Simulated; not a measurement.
C3H5F can be A, `FC1CC1`, or B, `C/C=C\F`.

Computed with an electronic-structure code on PBE0-D4/def2-TZVP structures; ΔE is electronic, products minus reactants. CCSD(T)/CBS is the MP2 limit (def2-TZVPP, def2-QZVPP) plus CCSD(T) − MP2 in def2-TZVPP, frozen cores. Functionals use def2-TZVPP. B3LYP here is the variant with VWN-RPA as its local correlation; programs differ in this.

Problem. Which is lower in electronic energy at CCSD(T)/CBS, and by how much? (An estimate is asked.)

Solution. The program gave: B, by 10.1 kcal/mol.

Problem. Give E(B) − E(A) in kcal/mol with B2PLYP, ωB97M-V, HF/def2-TZVPP, PBE0-D4, CCSD/def2-TZVPP, MP2/def2-TZVPP, B3LYP-D4. (Best estimate.)

Solution. The program gave: B2PLYP -10.7, ωB97M-V -8.3, HF/def2-TZVPP -11.2, PBE0-D4 -6.9, CCSD/def2-TZVPP -9.4, MP2/def2-TZVPP -7.9, B3LYP-D4 -11.6. None reverses the order clearly.

Largest T1 diagnostic: 0.011.

In def2-TZVPP, CCSD(T) changes the Hartree–Fock value by +1.3 kcal/mol (the triples alone add −0.4 kcal/mol) and MP2 changes it by +3.3 kcal/mol. From PBE to PBE0 (25 % exact exchange), in def2-TZVPP and without D4, E(B) − E(A) moves by +1.9 kcal/mol.

Wall times of runs on species here (9 atoms): PBE0-D4/def2-TZVPP single point (2 runs), 2.6 s each; wB97M-V/def2-TZVPP single point (2 runs), 9.5 to 10 s each; MP2/def2-QZVPP single point (2 runs), 19 to 21 s each; PBE0-D4/def2-TZVP vibrational analysis, 61 s. They ran on 2 threads (processor not recorded). The program was a development build.
